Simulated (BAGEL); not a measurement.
**NEVPT2(14,8)/cc-pVTZ (density fitting with cc-pvqz-jkfit) run of F2 (fluorine)**

Aim: the vertical singlet–triplet gap of F2 (fluorine) at NEVPT2(14,8)/cc-pVTZ (density fitting with cc-pvqz-jkfit), from 2 runs. 

Program for the calculation: BAGEL 1.2.2.

2 further runs of the same task are left out: 2 set aside as unsound or not needed.

## (1) The system as given

F2 has 2 atoms, charge 0, and is taken as a singlet. SMILES: `FF`. The coordinates come from a PBE0-D4/def2-TZVP relaxation.

Bond lengths: F1–F2 1.376 Å.

## (2) A single-point energy at NEVPT2(14,8)/cc-pVTZ (density fitting with cc-pvqz-jkfit)

job.json

```json
{ "bagel" : [

{
  "title" : "molecule",
  "basis" : "cc-pvtz.json",
  "df_basis" : "cc-pvqz-jkfit",
  "angstrom" : true,
  "geometry" : [
    { "atom" : "F", "xyz" : [      -0.583900,       0.212400,      -0.295000 ] },
    { "atom" : "F", "xyz" : [       0.583900,      -0.212400,       0.295000 ] }
  ]
},

{
  "title" : "hf"
},

{
  "title" : "nevpt2",
  "nstate" : 1,
  "nact" : 8,
  "nclosed" : 2,
  "maxiter" : 200,
  "natocc" : true,
  "ncore" : 2
},

{
  "title" : "print",
  "file" : "orbitals.molden",
  "orbitals" : true
}

]}
```

The basis set cc-pVTZ is read from a file made from the Basis Set Exchange's data (not shown).

Launch:

```
$ BAGEL_NUM_THREADS=1 BAGEL job.json > job.out
```

What it wrote:

```text
* using 1 threads per process

  ===============================================================
  ===============================================================

  *** Geometry ***

  { "atom" : "F", "xyz" : [     -1.103411,      0.401378,     -0.557469 ] },
  { "atom" : "F", "xyz" : [      1.103411,     -0.401378,      0.557469 ] },

  Number of auxiliary basis functions:      212

  Since a DF basis is specified, we compute 2- and 3-index integrals:
    o Being stored without compression. Storage requirement is 0.006 GB

  Number of basis functions:       60
  Number of electrons      :       18

    * METHOD: MOLECULE                             0.04

  *** RHF ***

  === Nuclear Repulsion ===
    31.1594507482

      * DIIS with orbital gradients will be used.

  === RHF iteration (cc-pvtz.json) ===
      0       -198.71370148          0.01428380           0.01
      1       -198.75128179          0.00373041           0.01
      2       -198.75579017          0.00092290           0.01
      3       -198.75598949          0.00016865           0.01
      4       -198.75599673          0.00001873           0.01
      5       -198.75599682          0.00000420           0.01
      6       -198.75599683          0.00000034           0.01
      7       -198.75599683          0.00000004           0.01
      8       -198.75599683          0.00000001           0.01
    * SCF iteration converged.

    * Permanent dipole moment:
           (    0.000000,     0.000000,    -0.000000) a.u.

    * METHOD: HF                                   0.08

    * freezing 2 orbitals
  ---------------------------
      CASSCF calculation
  ---------------------------

    * nstate   :      1
    * nclosed  :      2
    * nact     :      8
    * nvirt    :     50
  === CASSCF iteration (cc-pvtz.json) ===

    * Using the second-order algorithm

      0  0      -198.81005610     7.57e-03      0.01

      1  0      -198.82888330     9.04e-04      0.06

      2  0      -198.82892811     6.71e-05      0.06

      3  0      -198.82892827     5.58e-06      0.06

      4  0      -198.82892827     5.29e-07      0.06

      5  0      -198.82892827     5.87e-08      0.05

      6  0      -198.82892827     7.62e-09      0.05

    * Second-order optimization converged. *

     guess   0:   closed 1111111.             open ........

  === FCI iteration ===

      0  0      -198.75347320     4.07e-02      0.00
      1  0      -198.82595348     8.37e-03      0.00
      2  0      -198.82874627     1.94e-03      0.00
      3  0      -198.82892703     2.14e-04      0.00
      4  0      -198.82892826     1.69e-05      0.00
      5  0      -198.82892827     3.18e-06      0.00
      6  0      -198.82892827     6.76e-07      0.00
      7  0 *    -198.82892827     3.43e-14      0.00

     * ci vector, state   0, <S^2> = -0.0000
       2222222.    -0.9710724516
       222222.2     0.2333668648

  === DF-NEVPT2 calculation ===

    * 3-index integral transformation done
    * assembly done

      NEVPT2 correlation energy:   -0.4066104833      0.04

          (+0)      0.0000000000
          (+0)'     0.0000000000
          (+1)      0.0000000000
          (+1)'     0.0000000000
          (+2)      0.0000000000
          (-1)      0.0000000000
          (-1)'    -0.0900022650
          (-2)     -0.3166082183

      NEVPT2 total energy:       -199.2355387559

    * METHOD: NEVPT2                               5.54

    * METHOD: PRINT                                0.01

  ===============================================================
```

Run time: 6 s. Hardware: 1 thread of Arm Neoverse V2, shared host; peak memory 0.46 GiB.

## (3) The triplet at the same level

nevpt2.json

```json
{ "bagel": [

{
  "title": "molecule",
  "basis": "cc-pvtz.json",
  "df_basis": "cc-pvqz-jkfit",
  "angstrom": true,
  "geometry": [
    { "atom": "F", "xyz": [   -0.583900,    0.212400,   -0.295000 ] },
    { "atom": "F", "xyz": [    0.583900,   -0.212400,    0.295000 ] }
  ]
},
{
  "title": "hf"
},
{
  "title": "casscf",
  "nstate": 1,
  "nact": 8,
  "nclosed": 2,
  "charge": 0,
  "nspin": 2,
  "maxiter": 200,
  "natocc": true
},
{
  "title": "nevpt2",
  "nstate": 1,
  "nact": 8,
  "nclosed": 2,
  "charge": 0,
  "nspin": 2,
  "maxiter": 200,
  "natocc": true,
  "ncore": 2
},
{
  "title": "print",
  "file": "orbitals.molden",
  "orbitals": true
}

]}
```

The basis set cc-pVTZ is read from a file made from the Basis Set Exchange's data (not shown).

Launch:

```
$ BAGEL_NUM_THREADS=1 BAGEL nevpt2.json > nevpt2.out
```

What it wrote:

```text
* using 1 threads per process

  ===============================================================
  ===============================================================

  *** Geometry ***

  { "atom" : "F", "xyz" : [     -1.103411,      0.401378,     -0.557469 ] },
  { "atom" : "F", "xyz" : [      1.103411,     -0.401378,      0.557469 ] },

  Number of auxiliary basis functions:      212

  Since a DF basis is specified, we compute 2- and 3-index integrals:
    o Being stored without compression. Storage requirement is 0.006 GB

  Number of basis functions:       60
  Number of electrons      :       18

    * METHOD: MOLECULE                             0.03

  *** RHF ***

  === Nuclear Repulsion ===
    31.1594507482

      * DIIS with orbital gradients will be used.

  === RHF iteration (cc-pvtz.json) ===
      0       -198.71370148          0.01428380           0.01
      1       -198.75128179          0.00373041           0.01
      2       -198.75579017          0.00092290           0.01
      3       -198.75598949          0.00016865           0.01
      4       -198.75599673          0.00001873           0.01
      5       -198.75599682          0.00000420           0.01
      6       -198.75599683          0.00000034           0.01
      7       -198.75599683          0.00000004           0.01
      8       -198.75599683          0.00000001           0.01
    * SCF iteration converged.

    * Permanent dipole moment:
           (    0.000000,     0.000000,    -0.000000) a.u.

    * METHOD: HF                                   0.09

  ---------------------------
      CASSCF calculation
  ---------------------------

    * nstate   :      1
    * nclosed  :      2
    * nact     :      8
    * nvirt    :     50
  === CASSCF iteration (cc-pvtz.json) ===

    * Using the second-order algorithm

      0  0      -198.63186127     2.59e-02      0.01

      1  0      -198.66935109     1.26e-03      0.06

      2  0      -198.66938874     3.82e-05      0.06

      3  0      -198.66938876     1.96e-06      0.05

      4  0      -198.66938876     1.18e-07      0.04

      5  0      -198.66938876     1.02e-08      0.04

      6  0      -198.66938876     1.19e-09      0.04

    * Second-order optimization converged. *

     guess   0:   closed 111111..             open ......11

  === FCI iteration ===

      0  0      -198.61005710     4.01e-02      0.00
      1  0      -198.66869878     5.30e-03      0.00
      2  0      -198.66938119     5.10e-04      0.00
      3  0      -198.66938765     1.25e-04      0.00
      4  0      -198.66938859     6.20e-05      0.00
      5  0      -198.66938875     1.80e-05      0.00
      6  0      -198.66938876     6.28e-06      0.00
      7  0      -198.66938876     3.20e-06      0.00
      8  0      -198.66938876     9.65e-07      0.00
      9  0      -198.66938876     9.54e-08      0.00
     10  0      -198.66938876     6.61e-08      0.00
     11  0      -198.66938876     1.88e-08      0.00
     12  0      -198.66938876     4.94e-08      0.00
     13  0      -198.66938876     4.30e-08      0.00
     14  0      -198.66938876     1.23e-08      0.00
     15  0      -198.66938876     2.36e-09      0.00
     16  0      -198.66938876     7.42e-10      0.00
     17  0      -198.66938876     3.19e-10      0.00
     18  0 *    -198.66938876     7.54e-11      0.00

     * ci vector, state   0, <S^2> = 2.0000
       222222aa     0.9621944795
       2222aa22    -0.2723633300

    * METHOD: CASSCF                               0.33

    * freezing 2 orbitals

  === DF-NEVPT2 calculation ===

    * 3-index integral transformation done
    * assembly done

      NEVPT2 correlation energy:   -0.4150324462      0.04

          (+0)      0.0000000000
          (+0)'     0.0000000000
          (+1)      0.0000000000
          (+1)'     0.0000000000
          (+2)      0.0000000000
          (-1)      0.0000000000
          (-1)'    -0.0937934117
          (-2)     -0.3212390345

      NEVPT2 total energy:       -199.0844212108

    * METHOD: NEVPT2                               5.25

    * METHOD: PRINT                                0.01

  ===============================================================
```

Wall time 6 s (1 thread of Arm Neoverse V2, shared host); peak memory 0.46 GiB.

## (4) What came out

At NEVPT2(14,8)/cc-pVTZ (density fitting with cc-pvqz-jkfit), 2 core orbitals frozen:

| quantity | value |
| --- | --- |
| singlet: total energy | -199.23554 Eh |
| triplet: total energy | -199.08442 Eh |
| vertical energy of the triplet above the singlet | 4.112 eV |

What this shows: At this shape the triplet lies 4.11 eV (95 kcal/mol) above the singlet.
